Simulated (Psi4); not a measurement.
# C2H2F2 (vinylidene fluoride): DSD-PBEP86/aug-cc-pVDZ (density fitting for correlation)

What is the energy change on altering one bond length of C2H2F2 (vinylidene fluoride) at DSD-PBEP86/aug-cc-pVDZ (density fitting for correlation)? 

The calculation is run with Psi4 1.11.

1 further run of the same task is left out (set aside as unsound or not needed).

### Step 1. The molecule

C2H2F2 has 6 atoms, charge 0, and is taken as a singlet. As SMILES, `C=C(F)F`. Geometry: relaxed at PBE0-D4/def2-TZVP.

Bond lengths: C1–C2 1.315 Å, C2–F3 1.313 Å, C2–F4 1.313 Å, C1–H5 1.079 Å, C1–H6 1.079 Å. Angles: C1–C2–F3 125.2°, C1–C2–F4 125.2°, F3–C2–F4 109.6°, C2–C1–H5 119.7°, C2–C1–H6 119.7°, H5–C1–H6 120.6°.

### Step 2. A single-point energy at DSD-PBEP86/aug-cc-pVDZ (density fitting for correlation)

Contents of job.in:

```
memory 1.6 GB

molecule geom {
  C     -0.21901926     0.89006100    -1.02876690
  C      0.19842124    -0.74568593     0.79387394
  F     -0.85963641    -0.68710442     3.03792372
  F      1.73703625    -2.68737952     0.64817606
  H      0.74493004     0.68143524    -2.81266836
  H     -1.52236337     2.42792012    -0.72603278
  units bohr
  symmetry c1
}

set {
  puream               true
  e_convergence        1e-09
  d_convergence        1e-08
  scf_type             pk
  dft_radial_points    99
  dft_spherical_points 590
  num_frozen_docc      4
}

e_tot, wfn = energy('dsd-pbep86/aug-cc-pVDZ', return_wfn=True)
```

On the command line:

```bash
psi4 -i job.in -o job.out -n 1
```

job.out:

```text
[...]
  Running in c1 symmetry.
[...]
  Nuclear repulsion =  118.253191779495239
[...]
  Multiplicity = 1
[...]
  Nalpha       = 16
  Nbeta        = 16
[...]
    Number of basis functions: 110
[...]
   @RKS iter   1:  -276.15219887740346   -4.48834e-01   4.71661e-03 ADIIS/DIIS
[...]
   @RKS iter  11:  -276.28205512116574   -3.41061e-12   3.14576e-09 DIIS
[...]
    Orbital Energies [Eh]
    ---------------------
    Doubly Occupied:
       1A    -25.801239     2A    -25.801225     3A    -11.059974
       4A    -10.880654     5A     -1.581181     6A     -1.515243
       7A     -0.985170     8A     -0.816848     9A     -0.741061
      10A     -0.691936    11A     -0.681642    12A     -0.614787
      13A     -0.596732    14A     -0.576726    15A     -0.543301
      16A     -0.357965
[...]
  @RKS Final Energy:  -276.28205512116574
   => Energetics <=
    Nuclear Repulsion Energy =            118.2531917794952392
    One-Electron Energy =                -615.9787443007328420
    Two-Electron Energy =                 230.6834365014053390
    DFT Exchange-Correlation Energy =      -9.2399391013335190
    Empirical Dispersion Energy =           0.0000000000000000
    VV10 Nonlocal Energy =                  0.0000000000000000
    Total Energy =                       -276.2820551211657971
[...]
 Multipole Moments:
 ------------------------------------------------------------------------------------
     Multipole            Electronic (a.u.)      Nuclear  (a.u.)        Total (a.u.)
 ------------------------------------------------------------------------------------
 L = 1.  Multiply by 2.5417464519 to convert [e a0] to [Debye]
 Dipole X            :          0.7280508           -0.8221528           -0.0941019
 Dipole Y            :         -2.8526523            3.2212958            0.3686435
 Dipole Z            :          3.1786228           -3.5894198           -0.4107970
 Magnitude           :                                                    0.5599173
[...]
```

It took 45 s on 1 thread of AMD EPYC 7R43 (Zen 3), shared host; peak memory 0.54 GiB.

### Step 3. The distorted shape

Contents of job.dat:

```
memory 1.6 GB

molecule mol {
  0 1
  C      0.052064     0.461700    -0.900636
  C      0.272964    -0.403900     0.063864
  F     -0.454900    -0.363600     1.607600
  F      1.087164    -1.431400    -0.013236
  H      0.562164     0.351300    -1.844636
  H     -0.637636     1.275500    -0.740436
  symmetry c1
}

set basis aug-cc-pVDZ
set puream true
set e_convergence 1e-09
set d_convergence 1e-08
set scf_type pk
set dft_radial_points 99
set dft_spherical_points 590
set num_frozen_docc 4

energy("dsd-pbep86")
```

On the command line:

```bash
psi4 -n 1 job.dat job.out
```

job.out:

```text
[...]
  Running in c1 symmetry.
[...]
  Nuclear repulsion =  108.618786124135696
[...]
  Multiplicity = 1
[...]
  Nalpha       = 16
  Nbeta        = 16
[...]
    Number of basis functions: 110
[...]
   @RKS iter   1:  -276.06804821065521   -8.40314e-01   5.01098e-03 ADIIS/DIIS
[...]
   @RKS iter  12:  -276.21275097689011   -2.10889e-11   9.33026e-09 DIIS
[...]
    Orbital Energies [Eh]
    ---------------------
    Doubly Occupied:
       1A    -25.832769     2A    -25.746048     3A    -11.091834
       4A    -10.919304     5A     -1.572823     6A     -1.397876
       7A     -1.008734     8A     -0.806163     9A     -0.695107
      10A     -0.682778    11A     -0.669243    12A     -0.578019
      13A     -0.548434    14A     -0.543680    15A     -0.537489
      16A     -0.394105
[...]
  @RKS Final Energy:  -276.21275097689011
   => Energetics <=
    Nuclear Repulsion Energy =            108.6187861241356956
    One-Electron Energy =                -597.0456112214708355
    Two-Electron Energy =                 221.4069231769403245
    DFT Exchange-Correlation Energy =      -9.1928490564952536
    Empirical Dispersion Energy =           0.0000000000000000
    VV10 Nonlocal Energy =                  0.0000000000000000
    Total Energy =                       -276.2127509768901064
[...]
 Multipole Moments:
 ------------------------------------------------------------------------------------
     Multipole            Electronic (a.u.)      Nuclear  (a.u.)        Total (a.u.)
 ------------------------------------------------------------------------------------
 L = 1.  Multiply by 2.5417464519 to convert [e a0] to [Debye]
 Dipole X            :          0.8505726           -0.6642899            0.1862827
 Dipole Y            :         -2.7527409            3.2125551            0.4598142
 Dipole Z            :          2.7396042           -3.9242321           -1.1846279
 Magnitude           :                                                    1.2843184
[...]
```

Run time: 44 s. Hardware: 1 thread of AMD EPYC 7R43 (Zen 3), shared host; peak memory 0.56 GiB.

### Step 4. Summary of results

At DSD-PBEP86/aug-cc-pVDZ (density fitting for correlation), 4 core orbitals frozen:

| quantity | value |
| --- | --- |
| first shape: total energy | -276.63436 Eh |
| first shape: HOMO energy (SCF part's orbitals) | -9.74 eV |
| first shape: LUMO energy (SCF part's orbitals) | 0.70 eV |
| first shape: HOMO–LUMO gap (SCF part's orbitals) | 10.44 eV |
| distorted shape: total energy | -276.58040 Eh |
| distorted shape: HOMO energy (SCF part's orbitals) | -10.72 eV |
| distorted shape: LUMO energy (SCF part's orbitals) | 0.43 eV |
| distorted shape: HOMO–LUMO gap (SCF part's orbitals) | 11.15 eV |
| energy change with the C2–F3 bond stretched from 1.313 to 1.707 Å | 1.468 eV |

**Reading.** With the C2–F3 bond stretched from 1.313 to 1.707 Å the energy rises by 1.47 eV (142 kJ/mol). The first shape isn't relaxed at this level, so the change isn't measured from a minimum.
